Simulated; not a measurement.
in.yaml

```yaml
crystal:
  periodic: [false, false, false]
  atoms:
    - {symbol: C, position_ang: [0.002337, -0.001845, 1.156416]}
    - {symbol: Si, position_ang: [0.001504, -0.017987, -0.539515]}
    - {symbol: Si, position_ang: [0.049468, 0.041323, -2.824128]}
    - {symbol: H, position_ang: [-0.053309, -0.021491, 2.207227]}
basis:
  gaussian: {orbitals: 6-31G}
magnetization: {spin_polarized: false, initial_magnetization: 3}
correlation: {method: fic_mrcisd_q_relaxed, electrons: valence, active_space: {window: {electrons: 3, orbitals: 7}, states: [{multiplicity: 4, weights: [1, 0.5, 1]}], root: 2}}
```

```sh
$ dft run in.yaml --threads 1 --pin off --events-out ev --progress --plain --max-ram 2393MiB
```

(1) Roughly how long does this take on 1 thread of Arm Neoverse V2, shared host, and how much host memory?

```
753 factors; integrals over basis functions are off by at most 8.7e-8 eV
mean field evaluation 1: about -16761.4182 eV, gradient 1.5e1 eV
mean field evaluation 2: about -16761.4220 eV, gradient 1.5e1 eV
mean field evaluation 4: about -16762.5247 eV, gradient 3.8e0 eV
mean field evaluation 8: about -16762.6580 eV, gradient 1.7e-1 eV
mean field evaluation 16: about -16762.6590 eV, gradient 2.0e-3 eV
mean field evaluation 32: about -16762.6598 eV, gradient 1.7e-2 eV
mean field evaluation 64: about -16762.6595 eV, gradient 5.1e-3 eV
mean field evaluation 96: about -16762.6588 eV, gradient 7.7e-3 eV
mean field evaluation 128: about -16762.6595 eV, gradient 3.9e-2 eV
mean field -16762.65967819 eV, -616.0163810346 hartree, gradient 3.5e-6 eV, S^2 3.750000; 8 other end points of the search recorded, 0 dependent functions left out
reference -16762.65967819 eV, -616.0163810346 hartree; 19, 16 occupied and 18, 21 virtual orbitals, 753 factors
state -16762.67548793 eV, -616.0169620318 hartree
state -16760.24327416 eV, -615.9275798246 hartree
state -16759.86102259 eV, -615.9135323383 hartree
contracted CI cycle   1: correlation 0.00000000 eV, 0.0000000000 hartree, residual 1.41e1 eV
...
contracted CI cycle  20: correlation -4.51906801 eV, -0.1660726864 hartree, residual 9.92e-3 eV
contracted CI cycle  21: correlation -4.51907368 eV, -0.1660728945 hartree, residual 7.54e-3 eV
contracted CI cycle  22: correlation -4.51907726 eV, -0.1660730262 hartree, residual 8.04e-3 eV
contracted CI cycle  23: correlation -4.51908084 eV, -0.1660731576 hartree, residual 6.79e-3 eV
contracted CI cycle  24: correlation -4.51908398 eV, -0.1660732732 hartree, residual 7.34e-3 eV
contracted CI cycle  25: correlation -4.51908810 eV, -0.1660734247 hartree, residual 8.86e-3 eV
contracted CI cycle  26: correlation -4.51901005 eV, -0.1660705562 hartree, residual 1.40e-1 eV
contracted CI cycle  27: correlation -4.51907820 eV, -0.1660730606 hartree, residual 7.51e-3 eV
contracted CI cycle  28: correlation -4.51908006 eV, -0.1660731290 hartree, residual 3.45e-3 eV
contracted CI cycle  29: correlation -4.51908044 eV, -0.1660731429 hartree, residual 1.71e-3 eV
state -16759.86627894 eV, -615.9137255058 hartree; corrected -16765.11203941 eV, -616.1065036471 hartree
state -16762.70283879 eV, -616.0179671576 hartree; corrected -16767.80323458 eV, -616.2054032456 hartree
state -16760.12958515 eV, -615.9234018306 hartree; corrected -16765.87762409 eV, -616.1346383653 hartree
state -16759.86627894 eV, -615.9137255058 hartree; corrected -16765.11203941 eV, -616.1065036471 hartree
WARN: the results are in doubt because another end's mean lies 0.010 eV lower, and its corrected mean 0.055 eV higher
Total energy: -16765.11203941 eV, -616.1065036471 hartree
In doubt: another end's mean lies 0.010 eV lower, and its corrected mean 0.055 eV higher
```

Natural occupations, averaged over the states: 0.9973 0.9293 0.4510 0.3386 0.2726 0.0093 0.0019.

Answers

(1) 18 s wall and 0.22 GiB.
